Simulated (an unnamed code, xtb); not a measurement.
Final energies of hydrogen cyanide (drawn as C#N), multiplicity 1 in kcal/mol relative to the start "every atom displaced at random, sigma 0.40 A", each level at its own relaxed geometry (xtb for GFN2-xTB, else the unnamed code in def2-TZVP; correlated levels with the program's default frozen cores; the unnamed code runs restricted). A few starts can't show that the lowest structure is among them.

The structure taken as zero, at frozen-core CCSD(T)/def2-TZVP:

```xyz
3

C     -0.0253    -0.0104    -0.0119
N      0.9566     0.3943     0.4528
H     -0.9315    -0.3839    -0.4408
```
Charge 0, spin multiplicity 1.

```tsv
start	ends at CCSD(T) as	GFN2-xTB	HF	CAM-B3LYP	MP2	CCSD(T)
every atom displaced at random, sigma 0.40 A	same bonds (C∞v)	0.0	0.0	0.0	0.0	0.0
positions of C1 and N2 exchanged	lost C–H; formed N–H (bonds: 1 C–N, 1 H–N) (C∞v)	20.0	10.6	13.5	18.5	15.5
```
